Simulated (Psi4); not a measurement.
**[SiPH4]− (SMILES [SiH2-]P): CCSD(T)/aug-cc-pVDZ (sweep point 4)**

What is the vertical ionisation energy of [SiPH4]− at CCSD(T)/aug-cc-pVDZ (sweep point 4)? 

The results are computed with Psi4 1.11.

### 1 The system as given

[SiPH4]−: 6 atoms, total charge -1, spin state singlet. SMILES: `[SiH2-]P`. The coordinates come from a GFN2-xTB relaxation. This is one conformer, not always the lowest.

Bond lengths: Si1–P2 2.225 Å, Si1–H3 1.503 Å, Si1–H4 1.503 Å, P2–H5 1.375 Å, P2–H6 1.375 Å. Angles: Si1–P2–H5 94.0°, Si1–P2–H6 94.1°, P2–Si1–H3 96.4°, P2–Si1–H4 96.5°, H5–P2–H6 91.3°, H3–Si1–H4 96.7°.

### 2 The energy at CCSD(T)/aug-cc-pVDZ (sweep point 4)

The input, job.inp:

```
memory 1600 mb

molecule {
  -1 1
  Si     0.357650    -1.019850    -0.132620
  P     -0.355230     1.071380     0.132600
  H     -0.387090    -1.600590     1.036860
  H     -0.642080    -1.408110    -1.185860
  H      0.407400     1.565440    -0.899820
  H      0.619350     1.391730     1.048840
  symmetry c1
}

set {
  basis aug-cc-pVDZ
  reference rhf
  puream true
  scf_type pk
  num_frozen_docc 10
}

energy('ccsd(t)')
print_variables()
```

On the command line:

```bash
psi4 -i job.inp -o job.out -n 1
```

job.out:

```text
[...]
  Running in c1 symmetry.
[...]
  Nuclear repulsion =   83.574544087149334
[...]
  Multiplicity = 1
[...]
  Nalpha       = 17
  Nbeta        = 17
[...]
    Number of basis functions: 90
[...]
   @RHF iter   1:  -631.89025071900767   -3.96374e-01   2.95353e-03 DIIS/ADIIS
[...]
   @RHF iter  11:  -631.97005759195554   -1.09139e-11   6.18070e-09 DIIS
[...]
    Orbital Energies [Eh]
    ---------------------
    Doubly Occupied:
       1A    -79.745240     2A    -68.545840     3A     -7.290814
       4A     -5.893606     5A     -5.185219     6A     -5.184434
       7A     -5.183212     8A     -3.998474     9A     -3.997978
      10A     -3.996670    11A     -0.678204    12A     -0.464129
      13A     -0.352971    14A     -0.246631    15A     -0.244029
      16A     -0.198318    17A     -0.065364
[...]
  @RHF Final Energy:  -631.97005759195554
   => Energetics <=
    Nuclear Repulsion Energy =             83.5745440871493344
    One-Electron Energy =               -1048.5469388640121906
    Two-Electron Energy =                 333.0023371849073328
    Total Energy =                       -631.9700575919555376
[...]
 Multipole Moments:
 ------------------------------------------------------------------------------------
     Multipole            Electronic (a.u.)      Nuclear  (a.u.)        Total (a.u.)
 ------------------------------------------------------------------------------------
 L = 1.  Multiply by 2.5417464519 to convert [e a0] to [Debye]
 Dipole X            :         -0.7670524            0.3776105           -0.3894419
 Dipole Y            :          2.4562492           -1.2645816            1.1916676
 Dipole Z            :          0.2931679           -0.1428416            0.1503262
 Magnitude           :                                                    1.2626697
[...]
      * MP2 total energy                      = -632.225730802887028
[...]
      * CCSD total energy                     = -632.270394185953137
[...]
      * CCSD(T) total energy                  = -632.281117152337629
[...]
```

Wall time 21 s (1 thread of Intel Xeon at 2.60GHz (Ice Lake), shared host); peak memory 0.69 GiB.

### 3 Doublet neutral SiPH4

The input, input.in:

```
memory 1600 mb

molecule geom {
  0 2
  Si     0.357650    -1.019850    -0.132620
  P     -0.355230     1.071380     0.132600
  H     -0.387090    -1.600590     1.036860
  H     -0.642080    -1.408110    -1.185860
  H      0.407400     1.565440    -0.899820
  H      0.619350     1.391730     1.048840
  symmetry c1
}

set {
  basis aug-cc-pVDZ
  reference uhf
  puream true
  scf_type pk
  num_frozen_docc 10
  maxiter 150
}

energy_value, wavefunction = energy("ccsd(t)", return_wfn=True)
```

On the command line:

```bash
psi4 input.in input.out -n 1
```

input.out:

```text
[...]
  Running in c1 symmetry.
[...]
  Nuclear repulsion =   83.574544087149334
[...]
  Multiplicity = 2
[...]
  Nalpha       = 17
  Nbeta        = 16
[...]
    Number of basis functions: 90
[...]
   @UHF iter   1:  -631.89071752166910   -3.96841e-01   2.09846e-03 ADIIS/DIIS
[...]
   @UHF iter  15:  -631.94326767144480   -1.30740e-11   8.24492e-09 DIIS
[...]
   @S^2 Observed:                7.619067167E-01
[...]
    Orbital Energies [Eh]
    ---------------------
    Alpha Occupied:
       1A    -79.941588     2A    -68.801508     3A     -7.486581
       4A     -6.149651     5A     -5.381396     6A     -5.379967
       7A     -5.378985     8A     -4.259930     9A     -4.251775
      10A     -4.251736    11A     -0.875490    12A     -0.696896
      13A     -0.539321    14A     -0.461212    15A     -0.446872
      16A     -0.418542    17A     -0.343043
    Alpha Virtual:
      18A      0.034343    19A      0.043724    20A      0.056933
      21A      0.069382    22A      0.077616    23A      0.085045
      24A      0.087689    25A      0.109428    26A      0.120873
[...]
  @UHF Final Energy:  -631.94326767144480
   => Energetics <=
    Nuclear Repulsion Energy =             83.5745440871493344
    One-Electron Energy =               -1041.4235866438157245
    Two-Electron Energy =                 325.9057748852216037
    Total Energy =                       -631.9432676714448007
  UHF NO Occupations:
  HONO-2 :   15  A 1.9994330
  HONO-1 :   16  A 1.9949204
[...]
 Multipole Moments:
 ------------------------------------------------------------------------------------
     Multipole            Electronic (a.u.)      Nuclear  (a.u.)        Total (a.u.)
 ------------------------------------------------------------------------------------
 L = 1.  Multiply by 2.5417464519 to convert [e a0] to [Debye]
 Dipole X            :          0.1446343            0.3776105            0.5222448
 Dipole Y            :          1.2486723           -1.2645816           -0.0159093
 Dipole Z            :          0.0824667           -0.1428416           -0.0603749
 Magnitude           :                                                    0.5259638
[...]
      * MP2 total energy                      = -632.168844314297189
[...]
      * CCSD total energy                     = -632.212828679018003
[...]
      * CCSD(T) total energy                     = -632.222033059924684
[...]
```

Run time: 48 s. Hardware: 1 thread of Intel Xeon at 2.60GHz (Ice Lake), shared host; peak memory 0.71 GiB.

### 4 What came out

At CCSD(T)/aug-cc-pVDZ (sweep point 4), 10 core orbitals frozen:

| quantity | value |
| --- | --- |
| singlet [SiPH4]−: total energy | -632.28112 Eh |
| singlet [SiPH4]−: HOMO energy (Hartree–Fock orbitals) | -1.78 eV |
| singlet [SiPH4]−: LUMO energy (Hartree–Fock orbitals) | 4.12 eV |
| singlet [SiPH4]−: HOMO–LUMO gap (to an unbound level, set by the basis) | 5.90 eV |
| singlet [SiPH4]−: correlation energy (10 core orbitals frozen) | -311.1 mEh |
| singlet [SiPH4]−: (T) correction | -10.72 mEh |
| singlet [SiPH4]−: T1 diagnostic | 0.015 |
| doublet neutral SiPH4: total energy | -632.22203 Eh |
| doublet neutral SiPH4: HOMO energy (Hartree–Fock orbitals) (highest over α and β) | -9.33 eV |
| doublet neutral SiPH4: LUMO energy (Hartree–Fock orbitals) (lowest over α and β) | 0.02 eV |
| doublet neutral SiPH4: correlation energy (10 core orbitals frozen) | -278.8 mEh |
| doublet neutral SiPH4: (T) correction | -9.20 mEh |
| doublet neutral SiPH4: ⟨S²⟩ of the reference determinant | 0.762 |
| doublet neutral SiPH4: T1 diagnostic | 0.027 |
| vertical detachment energy (to the doublet neutral) | 1.608 eV |

The vertical ionisation energy comes to 1.61 eV (37 kcal/mol). The triples (singlet [SiPH4]−) make up 3.4 % of the correlation energy. The triples (doublet neutral SiPH4) make up 3.3 % of the correlation energy.
